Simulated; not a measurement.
Turn this script for the program through its Python package into the input file that the command-line program reads.

Script `c2hf3_opt.py`:
```python
"""Minimum-energy structure of C2HF3."""

import dft
import numpy as np
from rdkit import Chem
from rdkit.Chem import AllChem


def main() -> None:
    # start geometry from RDKit
    rd = Chem.AddHs(Chem.MolFromSmiles("FC=C(F)F"))
    AllChem.EmbedMolecule(rd, randomSeed=339)
    AllChem.UFFOptimizeMolecule(rd)
    system = dft.Crystal.molecule()
    for atom, xyz in zip(rd.GetAtoms(), rd.GetConformer().GetPositions()):
        system = system.atom(atom.GetSymbol(), xyz.round(5).tolist())

    setup = system.calculation()
    setup = setup.basis(gaussian="6-31G*")
    setup = setup.functional("hf")
    symbols = [site.symbol for site in system.cartesian_sites]
    start = np.array([site.position_ang for site in system.cartesian_sites], dtype=float)
    def progress(event):
        if event["event"] == "relax_step":
            row = event["data"]
            print(f"step {row['step']:3d}  E = {row['lagrangian_ev']:.6f} eV  max force {row['allowed_force_max_ev_ang']:.4f} eV/A")


    summary = setup.relax(force_tolerance=0.01).session().plan().execute(on_event=progress).report
    end = np.array(summary["positions_ang"])

    print("reference energy %16.6f eV" % summary["reference_energy_ev"])
    print("total energy     %16.6f eV" % summary["free_energy_ev"])
    print("occupied (up, down):", summary["n_occupied"], " virtual:", summary["n_virtual"], " frozen:", summary["n_frozen"])

    print("bond        before    after (A)")
    for i, j in [(0, 1), (1, 2), (1, 5), (2, 3), (2, 4)]:
        d0, d1 = (np.linalg.norm(xyz[i] - xyz[j]) for xyz in (start, end))
        print(f"{symbols[i]}{i}-{symbols[j]}{j}".ljust(10), f"{d0:8.4f} {d1:8.4f}")
    for i, j, k in [(0, 1, 2), (0, 1, 5), (2, 1, 5), (1, 2, 3), (1, 2, 4), (3, 2, 4)]:
        u, v = end[i] - end[j], end[k] - end[j]
        print(f"angle {symbols[i]}{i}-{symbols[j]}{j}-{symbols[k]}{k}: {np.degrees(np.arccos(np.clip(u @ v / np.linalg.norm(u) / np.linalg.norm(v), -1, 1))):.2f} deg")

    charges = summary["charge_distribution"]
    print("dipole moment", round(4.803205 * float(np.linalg.norm(charges["dipole_moment_e_ang"])), 3), "D")
    print("Mulliken:", [(s, round(q, 3)) for s, q in zip(symbols, charges["mulliken_charges_e"])])
    with open("c2hf3_opt.xyz", "w") as handle:
        handle.write(f"{len(symbols)}\nrelaxed C2HF3\n")
        handle.writelines(f"{s:2s} {x:11.6f} {y:11.6f} {z:11.6f}\n" for s, (x, y, z) in zip(symbols, end))


if __name__ == "__main__":
    main()
```

```console
$ python c2hf3_opt.py
step   1  E = -10192.252875 eV  max force 2.6072 eV/A
step   2  E = -10192.578306 eV  max force 1.1154 eV/A
step   3  E = -10192.625491 eV  max force 0.2777 eV/A
step   4  E = -10192.626540 eV  max force 0.0345 eV/A
step   5  E = -10192.626561 eV  max force 0.0096 eV/A
reference energy    -10192.626561 eV
total energy        -10192.626561 eV
occupied (up, down): [20, 20]  virtual: [57, 57]  frozen: 0
bond        before    after (A)
F0-C1        1.3587   1.3270
C1-C2        1.3324   1.3042
C1-H5        1.0853   1.0678
C2-F3        1.3587   1.2985
C2-F4        1.3584   1.3031
angle F0-C1-C2: 120.52 deg
angle F0-C1-H5: 116.06 deg
angle C2-C1-H5: 123.42 deg
angle C1-C2-F3: 125.38 deg
angle C1-C2-F4: 122.92 deg
angle F3-C2-F4: 111.70 deg
dipole moment 1.434 D
Mulliken: [('F', -0.353), ('C', 0.071), ('C', 0.701), ('F', -0.317), ('F', -0.326), ('H', 0.223)]
```

`input.yaml`:
```yaml
crystal:
  periodic: [false, false, false]
  atoms:
    - { symbol: F, position_ang: [-1.72723, 0.14518, 0.41618] }
    - { symbol: C, position_ang: [-0.56984, -0.38359, -0.06012] }
    - { symbol: C, position_ang: [0.56921, 0.30257, 0.02318] }
    - { symbol: F, position_ang: [0.58544, 1.53921, 0.58572] }
    - { symbol: F, position_ang: [1.72274, -0.23216, -0.45507] }
    - { symbol: H, position_ang: [-0.58032, -1.37122, -0.50989] }
basis:
  gaussian:
    orbitals: "6-31G*"
hamiltonian:
  xc: hf
relax:
  f_tol: 0.01
```

Caveats:
- The settings weren't tested for convergence.
- The end point is the stationary point reached from this start; no frequency run checks that it is a minimum, and the basis set is modest.
- It ran for 10 s on 1 thread of Arm Neoverse N1, with other jobs on the host, peak memory 0.26 GiB.

(Lines on the test bed's own set-up are left out of the output.)
